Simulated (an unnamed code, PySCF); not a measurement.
Breaking a bond: ClNa, triplet (an excited spin state: the ground state is a singlet).

- UMP2/6-31G* = PySCF with unrestricted MP2 (frozen core)/6-31G*, spherical d
- ROMP2 = unnamed code with MP2 on ROHF/cc-pVDZ, frozen core
- UCCSD(T) = unnamed code with CCSD(T) on UHF/cc-pVDZ, frozen core

Energies are in mEh, each relative to the lowest point of its own curve between 3.89 and 5.84 Å, where full CI is lowest.

```
R / Å  UMP2/6-31G*  ROMP2  UCCSD(T)
-----  -----------  -----  --------
1.94          93.1   97.9      97.1
2.07          58.2   61.5      60.8
2.24          31.5   33.9      33.2
2.32          23.5   25.7      25.1
2.43          15.8   17.7      17.1
2.56          10.0   11.5      10.9
2.62           8.2    9.5       8.9
2.70           6.3    7.3       6.8
2.77           5.1    5.9       5.3
2.90           3.6    4.0       3.5
3.05           2.6    2.6       2.2
3.18           2.0    1.9       1.5
3.37           1.5    1.2       0.8
3.65           ___    ___       ___
3.89           0.7    0.3       0.2
4.31           ___    ___       0.0
4.71           ___    0.0       0.0
5.26           0.0    0.0       0.0
5.84           0.0    0.0       0.1
6.75           0.1    0.1       0.2
7.76           0.1    0.2       0.3
9.15           0.1    0.3       0.3
```

Problem. Fill in the missing entries.

Solution. 
- 3.65, UMP2/6-31G*: 1.0
- 3.65, ROMP2: 0.6
- 3.65, UCCSD(T): 0.4
- 4.31, UMP2/6-31G*: 0.4
- 4.31, ROMP2: 0.1
- 4.71, UMP2/6-31G*: 0.1
